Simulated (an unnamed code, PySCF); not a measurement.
Pulling on the C2–S3 bond in COS (SMILES O=C=S) (multiplicity 1 held, fragments rigid). Energies count from the point at 1.562 Å.
Geometry at that point (charge 0, multiplicity 1):
```xyz
3

O      0.000     0.000    -1.680
C      0.000     0.000    -0.525
S      0.000     0.000     1.037
```

Restricted levels (R-, RO-) in cc, def2 and unpolarised 6-31G sets keep to the state of the molecule at rest. U- levels take the lowest unrestricted solution at each point, which mixes spins at long bonds. Levels need not reach the same state.

Correlated levels freeze the cores. Rows in 6-31G* carry no dispersion term and start afresh at each structure (6-31G* with six Cartesian d functions).

The values were computed with the unnamed code (Gaussian basis) for Hartree–Fock, density functionals and correlated methods; PySCF for 6-31G* rows.

**Question.** What is the computed energy at R = 4.999 Å (R-B3LYP/6-31G*)?

**Answer.** 482 kJ/mol

**Question.** Predict the energy at R = 4.999 Å from U-SCS-MP2/cc-pV(T+d)Z.

**Answer.** 359 kJ/mol

**Question.** Estimate the energy at R = 4.999 Å that R-PBE/cc-pV(T+d)Z returns for this input.

**Answer.** 551 kJ/mol

Doubts at one or more of the structures used: a restricted determinant that unrestricted orbitals would lower (R-PBE/cc-pV(T+d)Z, R-B3LYP/6-31G*); a spin-contaminated determinant (U-SCS-MP2/cc-pV(T+d)Z).

The unnamed code is a quantum-chemistry and plane-wave program.
